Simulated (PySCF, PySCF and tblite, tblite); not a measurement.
# C₃H₅F₂N: a scan of pyramidal angle, part 4 of 4

PySCF and tblite. Atoms count from 0. Earlier steps stand in the parts before.

## Step 21: Couplings, coordinate held at -18.9: B3LYP/pcJ-1+6-31G*

The job: settings as JSON, then the geometry in Å.

```
{"job": {"kind": "j", "xc": "B3LYP", "basis": {"default": "6-31G*", "H": "pcJ-1", "F": "pcJ-1", "N": "pcJ-1"}, "nuclei": ["H", "F", "N"], "every": 1, "pop": false}, "charge": 0, "multiplicity": 1}
F      1.992812    -0.721555     0.734394
C      1.333357     0.018067    -0.194093
F      2.101497     1.116526    -0.403665
C     -0.043279     0.406417     0.302902
C     -1.142380    -0.621154     0.296306
N     -1.084182     0.430198    -0.630067
H      1.298667    -0.556727    -1.131286
H     -0.004985     1.127271     1.122050
H     -1.861247    -0.591670     1.113957
H     -0.929539    -1.621507    -0.069251
H     -1.622048     1.024949    -1.212776
```

What it wrote:

```text
coarse grid: 9592 points
cycle   1  E = -371.6188419413  dE =  9.471e-01  |g| = 7.306e-01  |ddm| = 2.809e+00
cycle   2  E = -371.5202484634  dE =  9.859e-02  |g| = 1.105e+00  |ddm| = 9.773e-01
cycle   3  E = -371.7053311006  dE = -1.851e-01  |g| = 5.707e-02  |ddm| = 6.009e-01
cycle   4  E = -371.7058187975  dE = -4.877e-04  |g| = 3.346e-02  |ddm| = 7.909e-02
cycle   5  E = -371.7060755192  dE = -2.567e-04  |g| = 4.936e-03  |ddm| = 3.136e-02
cycle   6  E = -371.7060799767  dE = -4.457e-06  |g| = 1.625e-03  |ddm| = 4.657e-03
final grid: 94688 points
cycle   7  E = -371.7078970774  dE = -9.909e-05  |g| = 7.583e-03  |ddm| = 1.760e-02
cycle   8  E = -371.7078866415  dE =  1.044e-05  |g| = 1.112e-02  |ddm| = 1.225e-02
cycle   9  E = -371.7079072249  dE = -2.058e-05  |g| = 5.901e-04  |ddm| = 7.093e-03
cycle  10  E = -371.7079072710  dE = -4.613e-08  |g| = 3.285e-04  |ddm| = 6.427e-04
cycle  11  E = -371.7079072936  dE = -2.257e-08  |g| = 4.047e-05  |ddm| = 2.555e-04
cycle  12  E = -371.7079072939  dE = -3.245e-10  |g| = 1.370e-05  |ddm| = 4.776e-05
converged SCF energy = -371.7079072939

Indirect spin-spin couplings (Hz)
  i      j    bonds     total        FC       PSO       DSO        SD
  0 F    2 F    2    278.181    58.387   128.133    -0.608    92.269
  0 F    5 N    3     -8.802    -9.936     1.334     0.137    -0.337
  0 F    6 H    2     61.877    65.339     0.962    -0.899    -3.525
  0 F    7 H    3     -1.682    -1.738     0.529    -0.315    -0.158
  0 F    8 H    4      2.691     2.923     0.650    -0.762    -0.120
  0 F    9 H    4      0.725    -0.174     0.912     0.225    -0.238
  0 F   10 H    4      6.094     6.332     1.206    -1.832     0.389
  2 F    5 N    3      1.490     0.823     0.415     0.054     0.198
  2 F    6 H    2     61.590    64.941     1.091    -0.893    -3.549
  2 F    7 H    3      7.542     7.440     0.300     0.131    -0.328
  2 F    8 H    4     -0.211     0.177     0.812    -1.422     0.222
  2 F    9 H    4     -2.862    -1.968     0.383    -1.266    -0.011
  2 F   10 H    4      0.997     1.147     0.893    -0.843    -0.200
  5 N    6 H    3     -0.599    -0.584     0.062    -0.071    -0.006
  5 N    7 H    2      0.515     0.536    -0.172     0.150     0.001
  5 N    8 H    2      0.785     0.791    -0.192     0.176     0.009
  5 N    9 H    2     -3.800    -3.809    -0.188     0.141     0.055
  5 N   10 H    1   -132.759  -129.990    -1.719    -0.427    -0.623
  6 H    7 H    3      5.844     6.794     1.800    -2.750         -
  6 H    8 H    4     -0.604    -0.134     1.184    -1.655         -
  6 H    9 H    4      0.272    -0.063    -1.011     1.346         -
  6 H   10 H    4     -0.152    -0.114     0.968    -1.006         -
  7 H    8 H    3      3.087     3.196     0.033    -0.142         -
  7 H    9 H    3     -0.596     0.243     1.826    -2.664         -
  7 H   10 H    3      0.013     0.307     1.881    -2.174         -
  8 H    9 H    2      4.918     5.693     2.058    -2.833         -
  8 H   10 H    3     -0.669    -0.334     2.059    -2.393         -
  9 H   10 H    3     -1.985    -1.628     2.712    -3.070         -
```

It took 15 s on 1 thread of Arm Neoverse V2, shared host; peak memory 0.74 GiB.

Key values: HOMO -6.50 eV, LUMO 1.42 eV; dipole 2.72 D.

## Step 22: Couplings, coordinate held at -50.2: B3LYP/pcJ-1+6-31G*

The job: settings as JSON, then the geometry in Å.

```
{"job": {"kind": "j", "xc": "B3LYP", "basis": {"default": "6-31G*", "H": "pcJ-1", "F": "pcJ-1", "N": "pcJ-1"}, "nuclei": ["H", "F", "N"], "every": 1, "pop": false}, "charge": 0, "multiplicity": 1}
F      1.951762    -0.722118     0.799396
C      1.348883     0.002815    -0.179218
F      2.132626     1.091747    -0.365837
C     -0.045305     0.405244     0.230509
C     -1.113989    -0.620905     0.252463
N     -1.035949     0.343269    -0.815894
H      1.356713    -0.591552    -1.103929
H     -0.063106     1.206956     0.963501
H     -1.888966    -0.541685     1.005091
H     -0.867022    -1.634262    -0.032558
H     -1.731565     1.080533    -0.783795
```

What it wrote:

```text
coarse grid: 9592 points
cycle   1  E = -371.6415426300  dE =  8.743e-01  |g| = 7.226e-01  |ddm| = 2.776e+00
cycle   2  E = -371.5520732801  dE =  8.947e-02  |g| = 1.079e+00  |ddm| = 9.892e-01
cycle   3  E = -371.7261243808  dE = -1.741e-01  |g| = 6.501e-02  |ddm| = 5.918e-01
cycle   4  E = -371.7268017438  dE = -6.774e-04  |g| = 3.234e-02  |ddm| = 8.069e-02
cycle   5  E = -371.7270390871  dE = -2.373e-04  |g| = 5.973e-03  |ddm| = 3.113e-02
cycle   6  E = -371.7270458791  dE = -6.792e-06  |g| = 1.697e-03  |ddm| = 5.420e-03
final grid: 94688 points
cycle   7  E = -371.7288475585  dE = -1.032e-04  |g| = 7.009e-03  |ddm| = 1.862e-02
cycle   8  E = -371.7288393868  dE =  8.172e-06  |g| = 9.998e-03  |ddm| = 1.114e-02
cycle   9  E = -371.7288565116  dE = -1.712e-05  |g| = 6.820e-04  |ddm| = 6.480e-03
cycle  10  E = -371.7288565712  dE = -5.955e-08  |g| = 3.419e-04  |ddm| = 6.631e-04
cycle  11  E = -371.7288565946  dE = -2.349e-08  |g| = 5.133e-05  |ddm| = 2.639e-04
cycle  12  E = -371.7288565951  dE = -4.920e-10  |g| = 1.788e-05  |ddm| = 5.480e-05
converged SCF energy = -371.7288565951

Indirect spin-spin couplings (Hz)
  i      j    bonds     total        FC       PSO       DSO        SD
  0 F    2 F    2    273.287    58.808   123.676    -0.607    91.409
  0 F    5 N    3     -5.772    -6.891     1.133     0.132    -0.146
  0 F    6 H    2     62.170    65.695     0.913    -0.897    -3.540
  0 F    7 H    3     -0.570    -0.716     0.712    -0.469    -0.097
  0 F    8 H    4      1.261     1.490     0.683    -0.805    -0.108
  0 F    9 H    4      1.017    -0.106     1.014     0.327    -0.219
  0 F   10 H    4      7.625     7.865     1.266    -1.786     0.281
  2 F    5 N    3      0.491    -0.189     0.553     0.055     0.072
  2 F    6 H    2     60.498    63.745     1.175    -0.913    -3.508
  2 F    7 H    3      9.697     9.677     0.170     0.211    -0.362
  2 F    9 H    4     -3.004    -2.015     0.333    -1.302    -0.020
  2 F   10 H    4     -0.571    -0.184     0.799    -1.009    -0.177
  5 N    6 H    3     -0.963    -0.931     0.041    -0.096     0.024
  5 N    7 H    2      0.567     0.598    -0.197     0.161     0.005
  5 N    8 H    2      0.815     0.846    -0.238     0.191     0.016
  5 N    9 H    2     -8.754    -8.695    -0.268     0.121     0.088
  5 N   10 H    1    -66.865   -63.988    -2.354    -0.318    -0.205
  6 H    7 H    3      5.830     6.799     1.776    -2.745         -
  6 H    8 H    4     -0.723    -0.230     1.218    -1.712         -
  6 H    9 H    4      0.197    -0.139    -0.980     1.316         -
  6 H   10 H    4     -0.447    -0.345     1.743    -1.845         -
  7 H    8 H    3      6.556     6.689     0.089    -0.222         -
  7 H    9 H    3      1.754     2.651     1.859    -2.756         -
  7 H   10 H    3     10.472    10.498     0.246    -0.272         -
  8 H    9 H    2     -0.911    -0.110     2.115    -2.916         -
  8 H   10 H    3     11.116    11.197     0.462    -0.544         -
  9 H   10 H    3      8.597     9.087     2.978    -3.468         -
```

Run time: 15 s. Hardware: 1 thread of Arm Neoverse V2, shared host; peak memory 0.74 GiB.

In short: HOMO -7.27 eV, LUMO 0.87 eV; dipole 2.80 D.

## Step 23: The scan in numbers

The job: settings as JSON, then the geometry in Å.

```
{"job": {"smiles": "FC(F)C1CN1", "charge": 0, "mult": 1, "motion": "pyramidal angle", "what": "nitrogen in a small ring", "atoms": [5], "drives": [{"terms": [["t", [10, 4, 3, 5], 0.3333333333333333], ["t", [4, 3, 10, 5], 0.3333333333333333], ["t", [3, 10, 4, 5], 0.3333333333333333]], "values": [-1.3, -1, -0.7, -0.35, 0, 0.35, 0.7, 1, 1.3], "scaled": true}], "study": "scan", "seed": 529, "jobs": [{"kind": "nmr", "xc": "revPBE", "basis": "pcSseg-1", "every": 1}, {"kind": "j", "xc": "B3LYP", "basis": {"default": "6-31G*", "H": "pcJ-1", "F": "pcJ-1", "N": "pcJ-1"}, "nuclei": ["H", "F", "N"], "every": 1}], "xc": "revPBE", "basis": "pcSseg-1", "kind": "scan"}, "charge": 0, "multiplicity": 1}
F      1.947569    -0.724249     0.801204
C      1.345573     0.000717    -0.177723
F      2.128484     1.090403    -0.363015
C     -0.048702     0.403188     0.231331
C     -1.117761    -0.622469     0.251127
N     -1.038107     0.342750    -0.816271
H      1.354207    -0.593074    -1.102898
H     -0.067142     1.204129     0.965130
H     -1.893759    -0.542233     1.002602
H     -0.870563    -1.635929    -0.033481
H     -1.734374     1.079435    -0.783970
```

What it wrote:

```text
coordinate    xTB      DFT (kcal/mol)
    56.90    4.580    2.087
    50.20    0.475    0.937
    38.00    5.002    7.271
    18.90   12.108   14.187
    -0.00   14.054   15.769
   -18.90   11.852   13.577
   -38.00    4.538    6.262
   -50.20    0.000    0.000
   -57.00    4.118    1.264
```

Shieldings (ppm) of atoms that vary much, hydrogens weighed ten times:

```tsv
coordinate (°)	DFT energy (kcal/mol)	H10	N5	F0	H8	H9
56.9	2.09	32.77	240.9	277.9	30.23	30.21
50.2	0.94	31.68	235.1	278.6	30.11	30.09
38.0	7.27	29.72	236.1	280.9	29.74	29.81
18.9	14.19	28.32	241.7	283.7	29.37	29.58
0.0	15.77	28.03	242.6	285.5	29.24	29.56
-18.9	13.58	28.42	238.7	286.8	29.25	29.69
-38.0	6.26	29.81	231.1	288.3	29.47	30.03
-50.2	0.00	31.50	231.4	288.6	29.73	30.35
-57.0	1.26	32.27	239.1	287.6	29.84	30.45
```

Couplings (Hz) that vary most:

```tsv
coordinate (°)	N5–H10	F0–N5	H9–H10	H8–H10	H7–H10	F0–H10
56.9	-48.5	10.5	11.5	9.0	8.9	-2.1
50.2	-64.8	9.2	12.0	8.5	7.4	-3.1
38.0	-97.6	5.9	7.0	3.7	2.5	-3.6
18.9	-132.9	0.3	-0.4	-1.8	-2.2	-1.1
0.0	-143.2	-4.7	-3.1	-3.1	-2.8	2.3
-18.9	-132.8	-8.8	-2.0	-0.7	0.0	6.1
-38.0	-98.5	-9.7	3.5	6.3	6.5	8.8
-50.2	-66.9	-5.8	8.6	11.1	10.5	7.6
-57.0	-50.7	-2.2	9.5	11.0	9.8	5.2
```

## Step 24: Results

The summary covers parts 1 to 4.

```
                   quantity                          value
energy range along the scan  DFT 15.77, xTB 14.05 kcal/mol
            range of σ(H10)             28.03 to 32.77 ppm
```

**Reading.** The coupling N5–H10 swings from -143.2 to -48.5 Hz along the coordinate. The DFT energy changes by 15.77 kcal/mol over the points computed, against kT of 0.59 kcal/mol at 298 K.
